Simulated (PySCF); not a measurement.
Molecule: `CC1(C)CS1`, C4H8S.

Geometry (Å), atoms numbered from 1 in this order:
```xyz
13

C     1.437   -0.088   -0.163
C    -0.072   -0.061   -0.189
C    -0.694    1.255    0.214
C    -0.796   -1.308    0.152
S    -0.856   -0.906   -1.614
H     1.804    0.130    0.855
H     1.822   -1.069   -0.474
H     1.853    0.673   -0.840
H    -1.790    1.206    0.164
H    -0.357    2.065   -0.450
H    -0.397    1.517    1.244
H    -0.207   -2.193    0.415
H    -1.748   -1.223    0.688
```

Spin–spin couplings on one PBE0-D3(BJ)/def2-SVP geometry, PySCF, gas phase, non-relativistic, equivalent pairs averaged (without the spin–dipole term); isotopes 13C, 1H, 33S; basis pcJ-1.

Question: How do the couplings (Hz) change with the functional? Times are CPU seconds on shared hosts with different chips, so compare them loosely; the GGAs took longer than the global hybrids here, which isn't the general rule, and the cause wasn't traced.

Answer: 
```
functional  functions  1J(C4,H12)  1J(C1,H6)  1J(C1,C2)  1J(C2,C4)  1J(C4,S5)  1J(C2,S5)  2J(H6,H7)  core-s
        HF        219       209.3      162.2       76.3       57.5       -9.3       -6.9      -29.0      14
       LDA        219       135.9      102.1       28.2       16.9      -13.0      -13.8       -8.7      18
       PBE        219       160.0      122.6       37.9       24.2      -13.3      -13.8      -12.5      25
       KT2        219       171.7      128.9       28.3       16.0      -10.9      -11.7      -17.2      25
     B3LYP        219       174.5      134.4       44.8       29.5      -12.8      -13.1      -14.0      19
      PBE0        219       165.2      126.6       43.3       28.5      -12.5      -12.8      -14.6      23
     B97-2        219       158.4      120.9       42.4       26.8      -11.0      -11.4      -12.6      22
 BHandHLYP        219       186.5      144.4       54.2       37.3      -11.7      -11.5      -17.2      23
 CAM-B3LYP        219       171.7      131.7       45.2       29.9      -13.0      -13.1      -14.3      31
```
